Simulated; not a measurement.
How the smallest direct gap on the k points sampled of antifluorite Na2Se moves with the method

No measured value is used here.

| level (code) | value (eV) | cell (Å³/atom) |
|---|---|---|
| LDA | 2.04 | 24.44 |
| r²SCAN+rVV10 | 2.63 | 25.64 |
| G0W0@HSE06 | 4.22 ± 0.006 | 26.47 |
| G0W0@PBEsol | 3.61 ± 0.02 | 26.31 |
| G0W0@r²SCAN | [?] | 26.47 |

Task: Complete the blanks.

Result: 
- G0W0@r²SCAN, value (eV): 4.01 ± 0.001

Computed values are for a static lattice. Levels without +SOC have no spin–orbit coupling; where heavier elements are present it shifts gaps, mostly down, and can invert bands.  A ± on a computed value is a rough bar: the spread of its extrapolation, a floor set from checks against published values, or a statistical error. G0W0@HSE06: GW on a hybrid start was not checked against another program. Values are at the measured cell; LDA at the level's own relaxed cell; r²SCAN+rVV10 at the level's own equilibrium cell. Cutoffs differ between the levels. The program's density-functional and Hartree–Fock values are scalar-relativistic unless marked +SOC, with PAW data made under PBE.
